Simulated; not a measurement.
# Relaxing Co3Os

These are results of DFT PBE, scalar-relativistic, plane waves, PAW, not measurements. Cutoff 420 eV, Γ-centred k mesh, Gaussian smearing, collinear spin, first started from parallel moments.

The start puts Co3Os on the Cu3Au (L1_2) structure type (Pm-3m, No. 221), with Os in place of Au, Co in place of Cu, at a guessed volume.

```
CELL_PARAMETERS angstrom
3.55981 0.00000 0.00000
0.00000 3.55981 0.00000
0.00000 0.00000 3.55981
ATOMIC_POSITIONS crystal
Co 0.00000 0.50000 0.50000
Co 0.50000 0.00000 0.50000
Co 0.50000 0.50000 0.00000
Os 0.00000 0.00000 0.00000
```

Cell and atoms relax at zero pressure; the relaxation can't lower the symmetry of the start. After a coarse first stage the cell is made exact in the group found at 0.06 Å.

Formation energies are uncorrected and refer to the elements' standard structures at the same level.

**Question.** What does it relax into?

**Answer.** It keeps Pm-3m (No. 221). The result has the Cu3Au (L1_2) structure. Conventional cell: a = 3.582 Å. Co has 4 Os at 2.53 Å and 8 Co at 2.53 Å; Os has 12 Co at 2.53 Å.

```xyz
4
Lattice="3.5816 0.0000 0.0000 0.0000 3.5816 0.0000 0.0000 0.0000 3.5816" Properties=species:S:1:pos:R:3 pbc="T T T"
Co    0.0000    1.7908    1.7908
Co    1.7908    0.0000    1.7908
Co    1.7908    1.7908    0.0000
Os    0.0000    0.0000    0.0000
```

**Question.** What are its volume, energy, gap and moment?

**Answer.** The volume per atom is 11.49 Å³, the density is 13.27 g/cm³ and the energy over the elements is 0.17 eV/atom. The gap on the 14×14×14 mesh is 0 eV (a metal) and the net moment per atom is 0.70 μB. The largest site moment is 0.82 μB.

The final run used a 14×14×14 mesh on its 4-atom cell and 0.10 eV smearing. For metals, differences of a few meV/atom aren't resolved. Spin–orbit coupling is left out. Symmetry constrained the relaxation, so the result can be a saddle point. The steps took roughly 80 core-seconds in all.

Cost: 3 runs of about 1.4 core-minutes in all, on Intel Xeon 6975P-C (Granite Rapids) (shared hosts).